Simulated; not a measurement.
# C4H13NO: geometry

The task, for C4H13NO: geometry.

Method: the levels named in each step.

## Step 1: The structure to begin with

Bond lengths (14 of 17 bonds, heavy atoms first): C1–N2 1.449 Å, N2–C3 1.448 Å, N2–C4 1.447 Å, C5–O6 1.412 Å, C1–H7 1.089 Å, C1–H8 1.102 Å, C1–H9 1.089 Å, C3–H10 1.088 Å, C3–H11 1.090 Å, C3–H12 1.102 Å, C4–H13 1.090 Å, C4–H14 1.090 Å, C4–H15 1.102 Å, C5–H16 1.096 Å. Angles (14 of 28 angles, heavy atoms first): C1–N2–C3 111.1°, C1–N2–C4 111.6°, C3–N2–C4 111.5°, N2–C1–H7 109.1°, N2–C1–H8 112.6°, N2–C1–H9 108.8°, N2–C3–H10 108.8°, N2–C3–H11 109.1°, N2–C3–H12 112.6°, N2–C4–H13 109.1°, N2–C4–H14 109.2°, N2–C4–H15 112.8°, C5–O6–H19 108.9°, O6–C5–H16 111.3°.

Structure file:

```xyz
19

C    -0.8821    0.8127   -1.0762
N     0.3662    0.0852   -0.9638
C     1.4097    0.9238   -0.4109
C     0.7629   -0.4891   -2.2314
C    -0.4908   -1.2585    1.9199
O    -1.0217   -0.0381    2.3906
H    -1.6537    0.1407   -1.4497
H    -0.8086    1.6763   -1.7560
H    -1.1737    1.1634   -0.0879
H     1.0859    1.2929    0.5605
H     2.3129    0.3291   -0.2778
H     1.6473    1.7852   -1.0549
H    -0.0272   -1.1505   -2.5857
H     1.6701   -1.0764   -2.0907
H     0.9548    0.2725   -3.0047
H     0.3469   -1.5943    2.5412
H    -1.2540   -2.0437    1.8978
H    -0.1376   -1.0702    0.9063
H    -1.3635   -0.1701    3.2811
```

## Step 2: A rough first relaxation, PBE-D4/def2-SVP

File input.yaml:

```yaml
crystal:
  periodic: [false, false, false]
  atoms:
    - { symbol: C, position_ang: [-0.88205, 0.81267, -1.07619] }
    - { symbol: "N", position_ang: [0.36621, 0.08515, -0.96384] }
    - { symbol: C, position_ang: [1.40968, 0.92377, -0.41086] }
    - { symbol: C, position_ang: [0.7629, -0.4891, -2.23144] }
    - { symbol: C, position_ang: [-0.49077, -1.25852, 1.91993] }
    - { symbol: O, position_ang: [-1.02173, -0.03811, 2.39056] }
    - { symbol: H, position_ang: [-1.6537, 0.14066, -1.44968] }
    - { symbol: H, position_ang: [-0.80864, 1.67625, -1.75604] }
    - { symbol: H, position_ang: [-1.17371, 1.16344, -0.08788] }
    - { symbol: H, position_ang: [1.08586, 1.29292, 0.56053] }
    - { symbol: H, position_ang: [2.31286, 0.32909, -0.27782] }
    - { symbol: H, position_ang: [1.64727, 1.78524, -1.05494] }
    - { symbol: H, position_ang: [-0.0272, -1.15053, -2.58571] }
    - { symbol: H, position_ang: [1.67008, -1.07643, -2.09072] }
    - { symbol: H, position_ang: [0.95477, 0.27251, -3.00472] }
    - { symbol: H, position_ang: [0.34688, -1.59431, 2.54125] }
    - { symbol: H, position_ang: [-1.25398, -2.04372, 1.8978] }
    - { symbol: H, position_ang: [-0.13757, -1.07021, 0.90633] }
    - { symbol: H, position_ang: [-1.36346, -0.17007, 3.28108] }
basis:
  gaussian: { orbitals: def2-SVP }
hamiltonian:
  xc: pbe
  dispersion: d4
relax:
  f_tol: 0.03
  max_steps: 200
```

Run with:

```console
dft run input.yaml --threads 4 --pin off --max-ram 10240MiB --backend cpu --events-out ev --progress --plain --runs-dir out
```

Output:

```text
Warning: RAYON_NUM_THREADS=4 ignored (pool sized by the plan → 4); use --threads N
The last accepted step is kept in <dir> (removed where the run ends without a failure and the disk answers)
Engine: dft, x86_64-unknown-linux-gnu
Functional definition: PBE
  parameter kappa = 0.804
  parameter beta = 0.06672455060314922
  exchange = pbe_x(kappa = kappa, mu = beta*pi^2/3)
  correlation = pbe_c(beta = beta)
1701 factors; their error is unknown
mean field evaluation 1: about -7864.0922 eV, gradient 8.1e1 eV
mean field evaluation 2: about -7837.9194 eV, gradient 1.3e2 eV
mean field evaluation 4: about -7880.0614 eV, gradient 7.7e0 eV
mean field evaluation 8: about -7880.1769 eV, gradient 1.6e-1 eV
mean field evaluation 16: about -7880.0969 eV, gradient 7.8e-4 eV
mean field -7880.09691237 eV, -289.5882202080 hartree, gradient 3.2e-5 eV, S^2 0.000000; 0 other end points of the search recorded, 0 dependent functions left out
the calculation of the forces begins
reference -7880.09695039 eV, -289.5882216052 hartree; 26, 26 occupied and 123, 123 virtual orbitals, 1701 factors
relax step   1: F+E_penalty+E_count = -7880.42288886 eV  Δ(F+E_penalty+E_count) = +0.000e0 eV  max|allowed force component| = 6.540e-1 eV/Å  Δτ_max = 0.0000 Å  (30 SCF iters, accepted)
these checks for a lower state are left out or cut short: starts, cluster_reference, orbital_swaps, neighbouring_geometries, increment
1701 factors; their error is unknown
mean field -7880.22456397 eV, -289.5929113177 hartree, gradient 2.5e-5 eV, S^2 0.000000; 0 other end points of the search recorded, 0 dependent functions left out
the calculation of the forces begins
reference -7880.22460230 eV, -289.5929127265 hartree; 26, 26 occupied and 123, 123 virtual orbitals, 1701 factors
relax step   2: F+E_penalty+E_count = -7880.55087681 eV  Δ(F+E_penalty+E_count) = -1.280e-1 eV  max|allowed force component| = 3.859e-1 eV/Å  Δτ_max = 0.1950 Å  (28 SCF iters, accepted)
these checks for a lower state are left out or cut short: starts, cluster_reference, orbital_swaps, neighbouring_geometries, increment
1701 factors; their error is unknown
mean field evaluation 32: about -7880.2369 eV, gradient 2.9e-3 eV
mean field -7880.23694940 eV, -289.5933664739 hartree, gradient 2.6e-5 eV, S^2 0.000000; 0 other end points of the search recorded, 0 dependent functions left out
the calculation of the forces begins
reference -7880.23698783 eV, -289.5933678864 hartree; 26, 26 occupied and 123, 123 virtual orbitals, 1701 factors
relax step   3: F+E_penalty+E_count = -7880.56775183 eV  Δ(F+E_penalty+E_count) = -1.688e-2 eV  max|allowed force component| = 4.409e-1 eV/Å  Δτ_max = 0.1987 Å  (28 SCF iters, accepted)
these checks for a lower state are left out or cut short: starts, cluster_reference, orbital_swaps, neighbouring_geometries, increment
1701 factors; their error is unknown
mean field -7880.23762396 eV, -289.5933912635 hartree, gradient 2.7e-5 eV, S^2 0.000000; 0 other end points of the search recorded, 0 dependent functions left out
the calculation of the forces begins
reference -7880.23766201 eV, -289.5933926618 hartree; 26, 26 occupied and 123, 123 virtual orbitals, 1701 factors
relax step   4: F+E_penalty+E_count = -7880.57079720 eV  Δ(F+E_penalty+E_count) = -3.045e-3 eV  max|allowed force component| = 4.328e-1 eV/Å  Δτ_max = 0.1690 Å  (27 SCF iters, accepted)
these checks for a lower state are left out or cut short: starts, cluster_reference, orbital_swaps, neighbouring_geometries, increment
1701 factors; their error is unknown
mean field -7880.25536890 eV, -289.5940433780 hartree, gradient 6.6e-6 eV, S^2 0.000000; 0 other end points of the search recorded, 0 dependent functions left out
the calculation of the forces begins
reference -7880.25540727 eV, -289.5940447882 hartree; 26, 26 occupied and 123, 123 virtual orbitals, 1701 factors
relax step   5: F+E_penalty+E_count = -7880.58425219 eV  Δ(F+E_penalty+E_count) = -1.345e-2 eV  max|allowed force component| = 1.775e-1 eV/Å  Δτ_max = 0.1284 Å  (29 SCF iters, accepted)
these checks for a lower state are left out or cut short: starts, cluster_reference, orbital_swaps, neighbouring_geometries, increment
1701 factors; their error is unknown
mean field -7880.25593922 eV, -289.5940643368 hartree, gradient 6.9e-6 eV, S^2 0.000000; 0 other end points of the search recorded, 0 dependent functions left out
the calculation of the forces begins
reference -7880.25597750 eV, -289.5940657436 hartree; 26, 26 occupied and 123, 123 virtual orbitals, 1701 factors
relax step   6: F+E_penalty+E_count = -7880.58740373 eV  Δ(F+E_penalty+E_count) = -3.152e-3 eV  max|allowed force component| = 9.848e-2 eV/Å  Δτ_max = 0.0827 Å  (29 SCF iters, accepted)
these checks for a lower state are left out or cut short: starts, cluster_reference, orbital_swaps, neighbouring_geometries, increment
1701 factors; their error is unknown
mean field -7880.25859470 eV, -289.5941619242 hartree, gradient 6.9e-6 eV, S^2 0.000000; 0 other end points of the search recorded, 0 dependent functions left out
the calculation of the forces begins
reference -7880.25863309 eV, -289.5941633348 hartree; 26, 26 occupied and 123, 123 virtual orbitals, 1701 factors
relax step   7: F+E_penalty+E_count = -7880.58885521 eV  Δ(F+E_penalty+E_count) = -1.451e-3 eV  max|allowed force component| = 3.622e-2 eV/Å  Δτ_max = 0.0466 Å  (30 SCF iters, accepted)
these checks for a lower state are left out or cut short: starts, cluster_reference, orbital_swaps, neighbouring_geometries, increment
1701 factors; their error is unknown
mean field evaluation 64: about -7880.3447 eV, gradient 1.6e-3 eV
mean field -7880.25883560 eV, -289.5941707770 hartree, gradient 6.8e-6 eV, S^2 0.000000; 0 other end points of the search recorded, 0 dependent functions left out
the calculation of the forces begins
reference -7880.25887401 eV, -289.5941721886 hartree; 26, 26 occupied and 123, 123 virtual orbitals, 1701 factors
relax step   8: F+E_penalty+E_count = -7880.58909138 eV  Δ(F+E_penalty+E_count) = -2.362e-4 eV  max|allowed force component| = 8.854e-3 eV/Å  Δτ_max = 0.0141 Å  (31 SCF iters, accepted)
1701 factors; their error is unknown
mean field -7880.25883560 eV, -289.5941707770 hartree, gradient 2.7e-5 eV, S^2 0.000000; 1 other end points of the search recorded, 0 dependent functions left out
the calculation of the forces begins
reference -7880.25887401 eV, -289.5941721886 hartree; 26, 26 occupied and 123, 123 virtual orbitals, 1701 factors
Total energy: -7880.58912979 eV, -289.6063088648 hartree
Atom 0 at    -0.935735     0.662095    -1.075635 Å, force     0.001255    -0.000334    -0.000081 eV/Å
Atom 1 at     0.367871     0.020876    -1.034752 Å, force    -0.000971    -0.004927    -0.008854 eV/Å
Atom 2 at     1.345610     0.828748    -0.325359 Å, force     0.003476    -0.002618     0.001227 eV/Å
Atom 3 at     0.829664    -0.376229    -2.349844 Å, force     0.000757     0.005430    -0.000400 eV/Å
Atom 4 at    -0.532501    -1.238662     1.994964 Å, force    -0.000878     0.006281     0.004349 eV/Å
Atom 5 at    -0.708233     0.151823     2.220812 Å, force    -0.006114     0.002724     0.001439 eV/Å
Atom 6 at    -1.672940    -0.008297    -1.564310 Å, force    -0.001105    -0.001168     0.000733 eV/Å
Atom 7 at    -0.931127     1.631650    -1.645746 Å, force     0.000719     0.001763    -0.002371 eV/Å
Atom 8 at    -1.280271     0.865675    -0.042157 Å, force    -0.001090     0.000664     0.002661 eV/Å
Atom 9 at     0.981614     1.033635     0.701102 Å, force    -0.001497     0.001973     0.003167 eV/Å
Atom 10 at     2.308136     0.281129    -0.251599 Å, force     0.001002     0.000005    -0.000269 eV/Å
Atom 11 at     1.554080     1.811464    -0.831207 Å, force    -0.000302     0.002483    -0.001280 eV/Å
Atom 12 at     0.089531    -1.050201    -2.828927 Å, force     0.000834     0.001288     0.000989 eV/Å
Atom 13 at     1.789909    -0.926611    -2.268835 Å, force    -0.000900     0.000484    -0.000468 eV/Å
Atom 14 at     0.996076     0.492440    -3.046198 Å, force    -0.001938    -0.004925     0.004683 eV/Å
Atom 15 at     0.234552    -1.694469     2.666347 Å, force    -0.000135    -0.001889     0.002731 eV/Å
Atom 16 at    -1.478458    -1.820378     2.110134 Å, force    -0.001872    -0.003643    -0.002240 eV/Å
Atom 17 at    -0.184101    -1.345464     0.946840 Å, force     0.003174    -0.002741    -0.004971 eV/Å
Atom 18 at    -1.029978     0.271475     3.132010 Å, force     0.005585    -0.000850    -0.001043 eV/Å
Dipole moment:    -0.077562    -0.124065     0.249388 e Å
```

It took 39 s on 4 threads of Intel Xeon at 2.50GHz (Skylake/Cascade Lake), shared host; peak memory 0.21 GiB.

The steps of the relaxation:

| step | E - E(step 1) (eV) | largest force component (eV/Å) |
| --- | --- | --- |
| 1 | 0.0000 | 0.6540 |
| 2 | -0.1280 | 0.3859 |
| 3 | -0.1449 | 0.4409 |
| 4 | -0.1479 | 0.4328 |
| 5 | -0.1614 | 0.1775 |
| 6 | -0.1645 | 0.0985 |
| 7 | -0.1660 | 0.0362 |
| 8 | -0.1662 | 0.0089 |

Step 1 is the start.

Before: Bond lengths (14 of 17 bonds, heavy atoms first): C1–N2 1.449 Å, N2–C3 1.448 Å, N2–C4 1.447 Å, C5–O6 1.412 Å, C1–H7 1.089 Å, C1–H8 1.102 Å, C1–H9 1.089 Å, C3–H10 1.088 Å, C3–H11 1.090 Å, C3–H12 1.102 Å, C4–H13 1.090 Å, C4–H14 1.090 Å, C4–H15 1.102 Å, C5–H16 1.096 Å. Angles (14 of 28 angles, heavy atoms first): C1–N2–C3 111.1°, C1–N2–C4 111.6°, C3–N2–C4 111.5°, N2–C1–H7 109.1°, N2–C1–H8 112.6°, N2–C1–H9 108.8°, N2–C3–H10 108.8°, N2–C3–H11 109.1°, N2–C3–H12 112.6°, N2–C4–H13 109.1°, N2–C4–H14 109.2°, N2–C4–H15 112.8°, C5–O6–H19 108.9°, O6–C5–H16 111.3°.

After: Bond lengths (14 of 17 bonds, heavy atoms first): C1–N2 1.453 Å, N2–C3 1.453 Å, N2–C4 1.449 Å, C5–O6 1.420 Å, C1–H7 1.110 Å, C1–H8 1.125 Å, C1–H9 1.108 Å, C3–H10 1.108 Å, C3–H11 1.110 Å, C3–H12 1.125 Å, C4–H13 1.110 Å, C4–H14 1.110 Å, C4–H15 1.126 Å, C5–H16 1.117 Å. Angles (14 of 28 angles, heavy atoms first): C1–N2–C3 111.8°, C1–N2–C4 112.4°, C3–N2–C4 112.4°, N2–C1–H7 110.0°, N2–C1–H8 113.0°, N2–C1–H9 109.5°, N2–C3–H10 109.5°, N2–C3–H11 110.0°, N2–C3–H12 113.0°, N2–C4–H13 110.2°, N2–C4–H14 110.2°, N2–C4–H15 113.4°, C5–O6–H19 108.1°, O6–C5–H16 112.9°.

[end of part 1 of 2]
